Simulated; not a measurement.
The input, for the program:

```yaml
crystal:
  periodic: [false, false, false]
  atoms:
    - {symbol: Hf, position_ang: [0.000000, 0.000000, 0.755300]}
    - {symbol: H, position_ang: [0.000000, 0.000000, -3.471700]}
    - {symbol: H, position_ang: [0.000000, 0.000000, 2.716400]}
basis:
  gaussian: {orbitals: def2-SVP}
magnetization: {spin_polarized: true, initial_magnetization: 4}
hamiltonian: {xc: {name: B3LYP}}
```

```sh
$ dft run in.yaml --threads 1 --pin off --events-out ev --progress --plain --max-ram 2393MiB
```

Log:

```
455 factors; their error is unknown
mean field evaluation 1: about -1330.3636 eV, gradient 1.2e1 eV
mean field evaluation 2: about -1329.4936 eV, gradient 1.5e1 eV
mean field evaluation 4: about -1331.5096 eV, gradient 6.1e-1 eV
mean field evaluation 8: about -1331.5785 eV, gradient 4.9e-2 eV
mean field evaluation 16: about -1331.6453 eV, gradient 4.9e-1 eV
mean field evaluation 32: about -1331.4330 eV, gradient 1.4e0 eV
mean field evaluation 64: about -1331.9437 eV, gradient 2.5e-1 eV
mean field -1332.04910360 eV, -48.9519016618 hartree, gradient 8.4e-6 eV, S^2 6.001341; 11 other end points of the search recorded, 0 dependent functions left out
reference -1332.04935765 eV, -48.9519109982 hartree; 9, 5 occupied and 33, 37 virtual orbitals, 455 factors
Total energy: -1332.04935765 eV, -48.9519109982 hartree
```

Ran on 1 thread of Arm Neoverse V1, shared host: 11 s wall, 0.17 GiB peak host memory.
